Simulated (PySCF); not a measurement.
**CHO2 (SMILES [O]C=O) at UCCSD(T)/STO-3G**

Aim: the vertical doublet–quartet gap of CHO2 at UCCSD(T)/STO-3G, from 2 runs. The job is set up through a Python script.

The calculation is run with PySCF 2.14.0.

12 further runs of the same task are left out: 3 that didn't finish, 9 set aside as unsound or not needed.

## Step 1: The molecule

The species is CHO2 (4 atoms), meant as a doublet with charge 0. As SMILES, `[O]C=O`. The shape is that of a PBE0-D4/def2-TZVP optimisation.

Bond lengths: O1–C2 1.215 Å, C2–O3 1.215 Å, C2–H4 1.171 Å. Angles: O1–C2–O3 145.7°, O1–C2–H4 107.1°, O3–C2–H4 107.1°.

## Step 2: The energy at UCCSD(T)/STO-3G

Contents of run.py:

```python
from pyscf import gto, scf, cc

mol = gto.M(
    atom=[
    ('O', (-1.139100, 0.040200, 0.481900)),
    ('C', (-0.004500, -0.097700, 0.071000)),
    ('O', (1.014500, -0.755200, 0.138000)),
    ('H', (0.184800, 0.752600, -0.711300)),
],
    spin=1,
    verbose=3,
    max_memory=1860,
    basis='sto-3g',
)

hf = scf.UHF(mol)
hf.conv_tol = 1e-10
hf.kernel()
if not hf.converged:
    hf = hf.newton().run(hf.mo_coeff, hf.mo_occ)

mycc = cc.CCSD(hf, frozen=3)
mycc.kernel()
e_t = mycc.ccsd_t()
etot = mycc.e_tot + e_t
print('E(%s) = %.9f' % ('CCSD(T)', etot))
```

On the command line:

```console
$ OMP_NUM_THREADS=1 python run.py
```

Standard output:

```text
converged SCF energy = -185.51440875022  <S^2> = 0.77890992  2S+1 = 2.0287039
E(UCCSD) = -185.7186364462563  E_corr = -0.2042276960364408
UCCSD(T) correction = -0.0185256902930803
E(CCSD(T)) = -185.737162137
```

Run time: 0.82 s. Hardware: 1 thread of Arm Neoverse V2, shared host; peak memory 0.097 GiB.

## Step 3: The quartet, same level

Contents of calc.py:

```python
from pyscf import gto, cc

mol = gto.M(
    atom=[
    ('O', (-1.139100, 0.040200, 0.481900)),
    ('C', (-0.004500, -0.097700, 0.071000)),
    ('O', (1.014500, -0.755200, 0.138000)),
    ('H', (0.184800, 0.752600, -0.711300)),
],
    basis='sto-3g',
    verbose=3,
    max_memory=1860,
    spin=3,
)

mf = mol.UHF()
mf.conv_tol = 1e-10
mf.kernel()
if not mf.converged:
    mf = mf.newton().run(mf.mo_coeff, mf.mo_occ)

mycc = cc.CCSD(mf, frozen=3)
mycc.kernel()
e_t = mycc.ccsd_t()
e_tot = mycc.e_tot + e_t
print(f'total energy: {e_tot:.8f} hartree')
```

On the command line:

```console
$ OMP_NUM_THREADS=1 python calc.py
```

Standard output:

```text
WARN: HOMO 0.192442054429008 >= LUMO -0.378067824442894

converged SCF energy = -185.442665043639  <S^2> = 3.7613899  2S+1 = 4.0056909
E(UCCSD) = -185.538273715503  E_corr = -0.09560867186408516
UCCSD(T) correction = -0.00190688234714544
total energy: -185.54018060 hartree
```

It took 1 s on 1 thread of Arm Neoverse V2, shared host; peak memory 0.12 GiB.

## Step 4: What came out

Level: UCCSD(T)/STO-3G, 3 core orbitals frozen.

| quantity | value |
| --- | --- |
| doublet: total energy | -185.73716 Eh |
| doublet: dipole moment (Hartree–Fock density) | 1.43 D |
| doublet: HOMO energy (Hartree–Fock orbitals) (highest over α and β) | -7.02 eV |
| doublet: LUMO energy (Hartree–Fock orbitals) (lowest over α and β) | 2.72 eV |
| doublet: correlation energy (3 core orbitals frozen) | -222.8 mEh |
| doublet: (T) correction | -18.53 mEh |
| doublet: ⟨S²⟩ of the reference determinant | 0.779 |
| doublet: T1 diagnostic | 0.026 |
| quartet: total energy | -185.54018 Eh |
| quartet: dipole moment (Hartree–Fock density) | 0.45 D |
| quartet: HOMO energy (Hartree–Fock orbitals) (highest over α and β) | -4.56 eV |
| quartet: LUMO energy (Hartree–Fock orbitals) (lowest over α and β) | 6.71 eV |
| quartet: correlation energy (3 core orbitals frozen) | -97.5 mEh |
| quartet: (T) correction | -1.91 mEh |
| quartet: ⟨S²⟩ of the reference determinant | 3.761 |
| quartet: T1 diagnostic | 0.017 |
| vertical energy of the quartet above the doublet | 5.360 eV |

At this shape the quartet lies 5.36 eV (517 kJ/mol) above the doublet. In a minimal basis such a difference can be off by several eV, whatever the method. Mulliken charges (doublet) of the mean-field density run from -0.22 on O1 to +0.29 on C2; they depend strongly on the basis. The triples (doublet) make up 8.3 % of the correlation energy. The triples (quartet) make up 2.0 % of the correlation energy.
